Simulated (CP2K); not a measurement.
# PBE/DZVP-MOLOPT-SR-GTH (core potential) run of BH3O2 (SMILES OBO)

Aim: the energy change on altering one bond length of BH3O2 at PBE/DZVP-MOLOPT-SR-GTH (core potential), from 2 runs. 

The calculation is run with CP2K 2026.2.

2 further runs of the same task are left out: 2 set aside as unsound or not needed.

**1. The molecule**

BH3O2: 6 atoms, total charge 0, spin state singlet. SMILES: `OBO`. The shape is that of a PBE0-D4/def2-TZVP optimisation. This is one conformer, not always the lowest.

Bond lengths: O1–B2 1.356 Å, B2–O3 1.356 Å, O1–H4 0.958 Å, B2–H5 1.204 Å, O3–H6 0.958 Å. Angles: O1–B2–O3 116.8°, O1–B2–H5 121.6°, O3–B2–H5 121.6°, B2–O1–H4 112.7°, B2–O3–H6 112.7°.

**2. A single-point energy at PBE/DZVP-MOLOPT-SR-GTH (core potential)**

File mol.inp:

```
&global
  project mol
  run_type ENERGY
  print_level MEDIUM
&end global

&force_eval
  method QUICKSTEP
  &dft
    basis_set_file_name BASIS_MOLOPT
    potential_file_name GTH_POTENTIALS
    charge 0
    multiplicity 1
    &qs
      method GPW
      eps_default 1.0E-10
    &end qs
    &mgrid
      cutoff 400
      rel_cutoff 50
      ngrids 4
    &end mgrid
    &poisson
      periodic NONE
      poisson_solver MULTIPOLE
    &end poisson
    &scf
      scf_guess ATOMIC
      eps_scf 1.0E-06
      max_scf 150
      added_mos 10
      &diagonalization
        algorithm STANDARD
      &end diagonalization
      &mixing
        method BROYDEN_MIXING
        alpha 0.3
        nbuffer 8
      &end mixing
    &end scf
    &xc
      &xc_functional PBE
      &end xc_functional
    &end xc
    &print
      &moments
        periodic F
        reference COM
        max_moment 1
      &end moments
      &mo ON
        energies T
        occupation_numbers T
        ndigits 6
        &each
          qs_scf 0
        &end each
        add_last NUMERIC
      &end mo
      &hirshfeld OFF
      &end hirshfeld
    &end print
  &end dft
  &subsys
    &cell
      abc [angstrom] 9.9 8.1 9.4
      periodic NONE
    &end cell
    &coord
      O     -1.176200    -0.524500    -0.251800
      B      0.049500     0.028100    -0.072900
      O      0.580600    -0.053800     1.172500
      H     -1.494700    -0.433500    -1.150600
      H      0.637800     0.565600    -0.976100
      H      1.445200     0.354100     1.232800
    &end coord
    &topology
      &center_coordinates
      &end center_coordinates
    &end topology
    &kind O
      basis_set DZVP-MOLOPT-SR-GTH-q6
      potential GTH-PBE-q6
    &end kind
    &kind B
      basis_set DZVP-MOLOPT-SR-GTH-q3
      potential GTH-PBE-q3
    &end kind
    &kind H
      basis_set DZVP-MOLOPT-SR-GTH-q1
      potential GTH-PBE-q1
    &end kind
  &end subsys
&end force_eval
```

On the command line:

```console
OMP_NUM_THREADS=1 cp2k.psmp mol.inp > mol.out
```

Log:

```text
CP2K| version string:                                       CP2K version 2026.2
[...]
 GLOBAL| Method name                                                        CP2K
[...]
 GLOBAL| Run type                                                         ENERGY
[...]
 DFT| Spin restricted Kohn-Sham (RKS) calculation                            RKS
 DFT| Multiplicity                                                             1
[...]
 DFT| Charge                                                                   0
[...]
 FUNCTIONAL| PBE:
 QS| Method:                                                                 GPW
[...]
 QS| Density cutoff [a.u.]:                                                200.0
[...]
 QS| Relative density cutoff [a.u.]:                                        25.0
[...]
                             - Atoms:                                          6
[...]
                             - Spherical basis functions:                     54
[...]
 Number of electrons:                                                         18
[...]
     1 NoMix/Diag. 0.30E+00    0.8     1.25864911       -36.2889878325 -3.63E+01
[...]
    19 Broy./Diag. 0.30E+00    1.0     0.00000089       -36.7424260198 -2.11E-06
  *** SCF run converged in    19 steps ***
[...]
  Overlap energy of the core charge distribution:               0.00000309484374
  Self energy of the core charge distribution:                -93.34327501830094
  Core Hamiltonian energy:                                     27.47737771474696
  Hartree energy:                                              38.33319086830158
  Exchange-correlation energy:                                 -9.20972267937038
  Total energy:                                               -36.74242601977905
[...]
                     Mulliken Population Analysis
 #  Atom  Element  Kind  Atomic population                           Net charge
       1     O        1          6.220992                             -0.220992
       2     B        2          2.891887                              0.108113
       3     O        1          6.220755                             -0.220755
       4     H        3          0.861641                              0.138359
       5     H        3          0.943152                              0.056848
       6     H        3          0.861573                              0.138427
 # Total charge                             18.000000                  0.000000
[...]
  Dipole moment [Debye]
    X=  0.1056037E+01 Y=  0.9726144E+00 Z= -0.1626769E+01  Total=      2.1696938
 ENERGY| Total FORCE_EVAL ( QS ) energy [hartree]            -36.742426019779046
[...]
```

It took 19 s on 1 thread of Arm Neoverse V2, shared host; peak memory 1.1 GiB.

**3. The distorted shape, same level**

File job.inp:

```
&GLOBAL
  PROJECT_NAME job
  RUN_TYPE ENERGY
  PRINT_LEVEL MEDIUM
&END
&FORCE_EVAL
  METHOD Quickstep
  &DFT
    BASIS_SET_FILE_NAME BASIS_MOLOPT
    POTENTIAL_FILE_NAME GTH_POTENTIALS
    &QS
      METHOD GPW
      EPS_DEFAULT 1.0E-10
    &END
    &MGRID
      CUTOFF 400
      REL_CUTOFF 50
      NGRIDS 4
    &END
    &POISSON
      PERIODIC NONE
      POISSON_SOLVER MULTIPOLE
    &END
    &SCF
      SCF_GUESS ATOMIC
      EPS_SCF 1.0E-06
      MAX_SCF 80
      ADDED_MOS 10
      &DIAGONALIZATION
        ALGORITHM STANDARD
      &END
      &MIXING
        METHOD BROYDEN_MIXING
        ALPHA 0.3
        NBUFFER 8
      &END
    &END
    &XC
      &XC_FUNCTIONAL PBE
      &END
    &END
    &PRINT
      &MOMENTS
        PERIODIC F
        REFERENCE COM
        MAX_MOMENT 1
      &END
      &MO ON
        ENERGIES T
        OCCUPATION_NUMBERS T
        NDIGITS 6
        &EACH
          QS_SCF 0
        &END
        ADD_LAST NUMERIC
      &END
      &HIRSHFELD OFF
      &END
    &END
  &END
  &SUBSYS
    &CELL
      ABC 10.3 8.3 9.4
      PERIODIC NONE
    &END
    &COORD
      O      3.814681     3.522054     4.380263
      B      5.408120     4.240446     4.612837
      O      5.939220     4.158547     5.858237
      H      3.496181     3.613054     3.481463
      H      5.996420     4.777947     3.709637
      H      6.803820     4.566447     5.918537
    &END
    &KIND O
      BASIS_SET DZVP-MOLOPT-SR-GTH-q6
      POTENTIAL GTH-PBE-q6
    &END
    &KIND B
      BASIS_SET DZVP-MOLOPT-SR-GTH-q3
      POTENTIAL GTH-PBE-q3
    &END
    &KIND H
      BASIS_SET DZVP-MOLOPT-SR-GTH-q1
      POTENTIAL GTH-PBE-q1
    &END
  &END
&END
```

On the command line:

```console
OMP_NUM_THREADS=1 cp2k.psmp -i job.inp > job.out 2>&1
```

Log:

```text
CP2K| version string:                                       CP2K version 2026.2
[...]
 GLOBAL| Method name                                                        CP2K
[...]
 GLOBAL| Run type                                                         ENERGY
[...]
 DFT| Spin restricted Kohn-Sham (RKS) calculation                            RKS
 DFT| Multiplicity                                                             1
[...]
 DFT| Charge                                                                   0
[...]
 FUNCTIONAL| PBE:
 QS| Method:                                                                 GPW
[...]
 QS| Density cutoff [a.u.]:                                                200.0
[...]
 QS| Relative density cutoff [a.u.]:                                        25.0
[...]
                             - Atoms:                                          6
[...]
                             - Spherical basis functions:                     54
[...]
 Number of electrons:                                                         18
[...]
     1 NoMix/Diag. 0.30E+00    0.8     1.27432259       -36.1718319970 -3.62E+01
[...]
    19 Broy./Diag. 0.30E+00    1.0     0.00000073       -36.6871903798 -4.17E-06
  *** SCF run converged in    19 steps ***
[...]
  Overlap energy of the core charge distribution:               0.00000220395536
  Self energy of the core charge distribution:                -93.34327501830094
  Core Hamiltonian energy:                                     27.00087389972878
  Hartree energy:                                              38.72573561008289
  Exchange-correlation energy:                                 -9.07052707522179
  Total energy:                                               -36.68719037975571
[...]
                     Mulliken Population Analysis
 #  Atom  Element  Kind  Atomic population                           Net charge
       1     O        1          6.438130                             -0.438130
       2     B        2          2.729288                              0.270712
       3     O        1          6.179084                             -0.179084
       4     H        3          0.878332                              0.121668
       5     H        3          0.929746                              0.070254
       6     H        3          0.845421                              0.154579
 # Total charge                             18.000000                  0.000000
[...]
  Dipole moment [Debye]
    X=  0.2599535E+01 Y=  0.1575389E+01 Z= -0.1042153E+01  Total=      3.2133340
 ENERGY| Total FORCE_EVAL ( QS ) energy [hartree]            -36.687190379755712
[...]
```

It took 20 s on 1 thread of Arm Neoverse V2, shared host; peak memory 1.1 GiB.

**4. Results**

At PBE/DZVP-MOLOPT-SR-GTH (core potential):

```
                                                         quantity         value
                                        first shape: total energy  -36.74243 Eh
                                       first shape: dipole moment        2.17 D
                                         first shape: HOMO energy      -7.48 eV
                                         first shape: LUMO energy       0.05 eV
                                       first shape: HOMO–LUMO gap       7.53 eV
                                    distorted shape: total energy  -36.68719 Eh
                                   distorted shape: dipole moment        3.21 D
                                     distorted shape: HOMO energy      -6.60 eV
                                     distorted shape: LUMO energy      -1.28 eV
                                   distorted shape: HOMO–LUMO gap       5.32 eV
energy change with the O1–B2 bond stretched from 1.356 to 1.763 Å      1.503 eV
```

With the O1–B2 bond stretched from 1.356 to 1.763 Å the energy rises by 1.50 eV (145 kJ/mol). The first shape isn't relaxed at this level, so the change isn't measured from a minimum.
